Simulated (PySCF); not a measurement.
Lewis adducts of Al(Cl)3. All species are isolated molecules in the gas phase. One relaxed conformer stands for each flexible species; it need not be the lowest. Strings in code marks are SMILES.

The dipole moment from two functionals at the same geometries (PBE0-D3(BJ)/def2-SVP), both in PySCF: PBE-D3(BJ)/def2-TZVP and TPSSh-D3(BJ)/def2-TZVP. 

```
species                                   PBE-D3(BJ)/def2-TZVP (D)
----------------------------------------  ------------------------
free Lewis acid                                               0.00
free base NH3 (`N`)                                           1.75
free base H2O                                                 2.05
adduct with N(CH3)3 ([Al(Cl)3(N(CH3)3)])                      6.23
free base pyridine (`c1ccncc1`)                               2.15
adduct with CH3CN ([Al(Cl)3(CH3CN)])                          9.61
```

**Question.** What does TPSSh-D3(BJ)/def2-TZVP give for each?

**Answer.** 
- free Lewis acid: 0.00
- free base NH3 (`N`): 1.76
- free base H2O: 2.07
- adduct with N(CH3)3 ([Al(Cl)3(N(CH3)3)]): 6.40
- free base pyridine (`c1ccncc1`): 2.18
- adduct with CH3CN ([Al(Cl)3(CH3CN)]): 9.79
Over these rows, drawn at random from the members with no instability flagged (it was tested for open shells, ions and some series alone), PBE minus TPSSh-D3(BJ): mean -0.07 D, from -0.18 D to 0.00 D.
